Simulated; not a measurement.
F$_{2}$, closed-shell singlet (the spin of the measured ground state), most abundant isotopes (18.9984 and 18.9984 u). Constants from fifth-degree fits in 1/R to seven points on the lowest solution found; no spin–orbit coupling, no relativity up to Kr; ω_e x_e and α_e move by some per cent with the fit.

Correlated levels freeze the cores. CBS: X⁻³ extrapolation of the correlation energy, Hartree–Fock from the larger set.

Programs: an electronic-structure code. Each number belongs to the level named beside it.

At CCSD(T)/CBS(aug-cc-pVQZ, aug-cc-pV5Z): B₀ = 0.88699 cm⁻¹, fundamental 908 cm⁻¹.

Task: Taking the state as ¹Σ, work out the ideal-gas entropy and heat capacity at 298.15 K and 1 bar (rigid rotor, harmonic oscillator at the fundamental, no nuclear spin).

Result: 
Translation: S = R(1.5 ln M + 2.5 ln T − 1.1517) with M = 37.997 u gives 154.22 J/(mol K). Rotation: q = kT/(σhcB₀) = 116.8 with σ = 2 and hc/k = 1.43878 cm K, S = R(ln q + 1) = 47.90. Vibration: u = hcν/kT = 4.380, S = R(u/(eᵘ − 1) − ln(1 − e⁻ᵘ)) = 0.57. Sum S° = 202.7 J/(mol K). C_p = 7R/2 + R u² eᵘ/(eᵘ − 1)² = 31.15 J/(mol K).

Doubts at one or more of the structures used: a restricted determinant that unrestricted orbitals would lower (CCSD(T)/CBS(aug-cc-pVQZ, aug-cc-pV5Z)).
